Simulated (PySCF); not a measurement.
**C2H2NO2 (SMILES [N]=COC=O), step by step**

Aim: a saddle-point search (UHF-D3(0)/cc-pVDZ), then the harmonic vibrations, then a single-point energy of C2H2NO2. The job is set up through a Python script.

Program for the calculation: PySCF 2.14.0.

2 further runs of the same task are left out: 2 set aside as unsound or not needed.

### 1 The system as given

The species is C2H2NO2 (7 atoms), meant as a doublet with charge 0. As SMILES, `[N]=COC=O`. The run starts from this shape.

Bond lengths: N1–C2 1.219 Å, C2–O3 1.394 Å, O3–C4 1.329 Å, C4–O5 1.190 Å, C4–H7 1.103 Å. Angles: N1–C2–O3 126.6°, C2–O3–C4 113.6°, O3–C4–O5 125.4°, O3–C4–H7 109.0°, O5–C4–H7 125.6°. A long bond or contact: C2–H6 1.316 Å.

### 2 A saddle-point search at UHF-D3(0)/cc-pVDZ (run 1)

File calc.py:

```python
# [N]=COC=O
from pyscf import gto
from pyscf.geomopt.geometric_solver import kernel as optimise

mol = gto.M(
    atom=[
    ('N', (-0.776530, -0.017950, 1.511870)),
    ('C', (0.248630, -0.454230, 1.016900)),
    ('O', (0.668120, -0.293220, -0.302530)),
    ('C', (-0.173900, 0.419420, -1.044620)),
    ('O', (-1.197220, 0.892060, -0.663580)),
    ('H', (1.378390, -0.966925, 0.577300)),
    ('H', (0.228840, 0.501080, -2.067730)),
],
    basis='cc-pvdz',
    spin=1,
    max_memory=1860,
    verbose=3,
)

calc0 = mol.UHF()
calc0.max_cycle = 100
calc0.disp = 'd3zero'
converged, mol_eq = optimise(calc0, maxsteps=60, transition=True, hessian=True)
print('converged:', converged)
print(mol_eq.tostring())

calc0.reset(mol_eq)
mol = mol_eq
calc0.kernel()
if not calc0.converged:
    calc0 = calc0.newton().run(calc0.mo_coeff, calc0.mo_occ)
etot = calc0.e_tot
print('E(%s) = %.9f' % ('HF', etot))
```

Command:

```console
OMP_NUM_THREADS=1 python calc.py
```

Log:

```text
converged SCF energy = -280.897002356294  <S^2> = 0.96220258  2S+1 = 2.2020014

WARN: DFTD3 does not support analytical Hessian, using finite difference

WARN: Mole.unit (angstrom) is changed to Bohr

[... 39 lines left out ...]
> Will converge when all 5 criteria are reached:
[... 118 lines left out ...]
converged SCF energy = -280.902842874064  <S^2> = 1.0250348  2S+1 = 2.2583488
[... 285 lines left out ...]
converged SCF energy = -280.948961914521  <S^2> = 0.99808904  2S+1 = 2.2343581
[... 285 lines left out ...]
converged SCF energy = -280.963165562372  <S^2> = 0.96324811  2S+1 = 2.2029508
[... 274 lines left out ...]
Converged! =D
[... 1 line left out ...]
converged: True
N          -0.47759011       -0.27224708        1.77854836
C           0.15218478       -0.33557896        0.80568290
O           0.51909091       -0.16535985       -0.43873916
C          -0.31228504        0.56472426       -1.25657291
O          -1.31834144        1.04131366       -0.92037239
H           1.66209753       -1.35272322        1.30117545
H           0.15116926        0.60010055       -2.24209573

converged SCF energy = -280.964767183493  <S^2> = 0.9361664  2S+1 = 2.1782253
E(HF) = -280.964767183
```

It took 3.5 min on 1 thread of Intel Xeon Platinum 8488C (Sapphire Rapids), shared host; peak memory 0.2 GiB.

Step by step:

```tsv
step	energy from the first frame kept (eV)	largest force (eV/Å)
0	0.0000	5.7299
2	-0.1055	5.2315
4	-0.2167	4.2855
6	-0.4084	4.2300
8	-0.6452	3.6821
10	-0.9481	2.7230
12	-1.2188	2.0670
14	-1.4139	2.1677
16	-1.5541	2.2372
18	-1.5613	1.8940
20	-1.5887	1.4564
22	-1.6629	0.9589
24	-1.7644	0.5499
26	-1.8270	0.2616
28	-1.8428	0.0746
30	-1.8433	0.0558
32	-1.8438	0.0380
34	-1.8440	0.0036
35	-1.8440	0.0023
```

After the run. Bond lengths: N1–C2 1.161 Å, C2–O3 1.309 Å, O3–C4 1.376 Å, C4–O5 1.163 Å, C4–H7 1.090 Å. Angles: N1–C2–O3 160.4°, C2–O3–C4 117.7°, O3–C4–O5 124.6°, O3–C4–H7 107.3°, O5–C4–H7 128.0°.

### 3 Vibrational wavenumbers at UHF-D3(0)/cc-pVDZ (run 2)

File calc.py:

```python
import numpy
from pyscf import gto, symm
from pyscf.hessian import thermo

mol = gto.Mole()
mol.atom = [
    ('N', (-0.205915, -0.441522, 1.822928)),
    ('C', (0.423860, -0.504854, 0.850063)),
    ('O', (0.790766, -0.334635, -0.394359)),
    ('C', (-0.040610, 0.395449, -1.212193)),
    ('O', (-1.046666, 0.872039, -0.875992)),
    ('H', (1.933773, -1.521998, 1.345555)),
    ('H', (0.422844, 0.430826, -2.197716)),
]
mol.max_memory = 1860
mol.basis = 'cc-pvdz'
mol.spin = 1
mol.verbose = 3
mol.build()

myscf = mol.UHF()
myscf.max_cycle = 100
myscf.disp = 'd3zero'
myscf.kernel()
if not myscf.converged:
    myscf = myscf.newton().run(myscf.mo_coeff, myscf.mo_occ)

energy = myscf.e_tot
print('E = %.10f Eh' % energy)
hess = myscf.Hessian().kernel()
modes = thermo.harmonic_analysis(mol, hess)
print('frequencies (1/cm)', numpy.round(modes['freq_wavenumber'], 1))
symm.geom.TOLERANCE = 1e-3  # for the symmetry number
th = thermo.thermo(myscf, modes['freq_au'], 500, 101325)
thermo.dump_thermo(mol, th)
```

Command:

```console
OMP_NUM_THREADS=1 python calc.py
```

Log:

```text
converged SCF energy = -280.964767183476  <S^2> = 0.93616581  2S+1 = 2.1782248
E = -280.9647671835 Eh

WARN: DFTD3 does not support analytical Hessian, using finite difference

WARN: Mole.unit (angstrom) is changed to Bohr

frequencies (1/cm) [   0. +1031.4j   90.6   +0.j   214.6   +0.j   248.5   +0.j
  529.7   +0.j   536.4   +0.j   562.8   +0.j   873.5   +0.j
  985.2   +0.j  1148.3   +0.j  1213.2   +0.j  1493.    +0.j
 2061.8   +0.j  2230.8   +0.j  3318.    +0.j ]
temperature 500.0000 [K]
pressure 101325.00 [Pa]
Rotational constants [GHz] 12.96705 4.44242 3.30884
Symmetry number 1
Zero-point energy (ZPE) 0.03533 [Eh]   92747.567 [J/mol]
                           tot       elec      trans        rot        vib
Entropy [J/mol/K]       356.761      5.763    172.837    110.784     67.377
Cv [J/mol/K]             89.553      0.000     12.472     12.472     64.610
Cp [J/mol/K]             97.868      0.000     20.786     12.472     64.610
Internal energy [J/mol]                      6235.845   6235.845 110402.289
Internal energy [Eh]   -280.91797  -280.96477
Enthalpy [J/mol]                            10393.075   6235.845 110402.289
Enthalpy [Eh]          -280.91638
Gibbs free energy [J/mol]                  -76025.524 -49156.090  76713.963
Gibbs free energy [Eh] -280.98433
```

Run time: 45 s. Hardware: 1 thread of Intel Xeon Platinum 8488C (Sapphire Rapids), shared host; peak memory 0.18 GiB.

### 4 A single-point energy at UHF-D3(0)/cc-pVDZ (run 4)

File job.py:

```python
from pyscf import gto

molecule = gto.M(
    atom=[
    ('N', (-0.776530, -0.017950, 1.511870)),
    ('C', (0.248630, -0.454230, 1.016900)),
    ('O', (0.668120, -0.293220, -0.302530)),
    ('C', (-0.173900, 0.419420, -1.044620)),
    ('O', (-1.197220, 0.892060, -0.663580)),
    ('H', (1.002060, -1.047160, 1.549700)),
    ('H', (0.228840, 0.501080, -2.067730)),
],
    max_memory=1860,
    basis='cc-pvdz',
    charge=0,
    verbose=3,
    spin=1,
)

hf = molecule.UHF()
hf.disp = 'd3zero'
hf.max_cycle = 100
hf.kernel()
if not hf.converged:
    hf = hf.newton().run(hf.mo_coeff, hf.mo_occ)

e_tot = hf.e_tot
print('E(%s) = %.9f' % ('HF', e_tot))
```

Command:

```console
OMP_NUM_THREADS=1 python job.py
```

Log:

```text
converged SCF energy = -281.04461883632  <S^2> = 0.85752678  2S+1 = 2.104782
E(HF) = -281.044618836
```

Wall time 1.8 s (1 thread of Intel Xeon Platinum 8488C (Sapphire Rapids), shared host); peak memory 0.16 GiB.

### 5 Summary of results

| quantity | value |
| --- | --- |
| run 1, UHF-D3(0)/cc-pVDZ: total energy at the end | -280.96477 Eh |
| run 1, UHF-D3(0)/cc-pVDZ: dipole moment | 4.18 D |
| run 1, UHF-D3(0)/cc-pVDZ: HOMO energy (highest over α and β) | -12.21 eV |
| run 1, UHF-D3(0)/cc-pVDZ: LUMO energy (lowest over α and β) | 1.85 eV |
| run 1, UHF-D3(0)/cc-pVDZ: dispersion energy | -10.34 kJ/mol |
| run 1, UHF-D3(0)/cc-pVDZ: ⟨S²⟩ | 0.936 |
| run 2, UHF-D3(0)/cc-pVDZ: lowest harmonic wavenumber | 1031i cm⁻¹ (imaginary) |
| run 2, UHF-D3(0)/cc-pVDZ: highest harmonic wavenumber | 3318 cm⁻¹ |
| run 4, UHF-D3(0)/cc-pVDZ: total energy | -281.04462 Eh |
| run 4, UHF-D3(0)/cc-pVDZ: dipole moment | 3.67 D |
| run 4, UHF-D3(0)/cc-pVDZ: HOMO energy (highest over α and β) | -11.93 eV |
| run 4, UHF-D3(0)/cc-pVDZ: LUMO energy (lowest over α and β) | 3.05 eV |
| run 4, UHF-D3(0)/cc-pVDZ: dispersion energy | -7.15 kJ/mol |
| run 4, UHF-D3(0)/cc-pVDZ: ⟨S²⟩ | 0.858 |

What this shows: ⟨S²⟩ (run 1, UHF-D3(0)/cc-pVDZ) is 0.94 where a pure doublet has 0.75: the reference is spin-contaminated. ⟨S²⟩ (run 2, UHF-D3(0)/cc-pVDZ) is 0.94 where a pure doublet has 0.75: the reference is spin-contaminated. 1 mode is imaginary (lowest 1031i cm⁻¹): a first-order saddle point. Mulliken charges (run 2, UHF-D3(0)/cc-pVDZ) run from -0.34 on O3 to +0.43 on C4; they depend strongly on the basis. ⟨S²⟩ (run 4, UHF-D3(0)/cc-pVDZ) is 0.86 where a pure doublet has 0.75: the reference is spin-contaminated. Mulliken charges (run 4, UHF-D3(0)/cc-pVDZ) run from -0.38 on O3 to +0.42 on C4; they depend strongly on the basis.
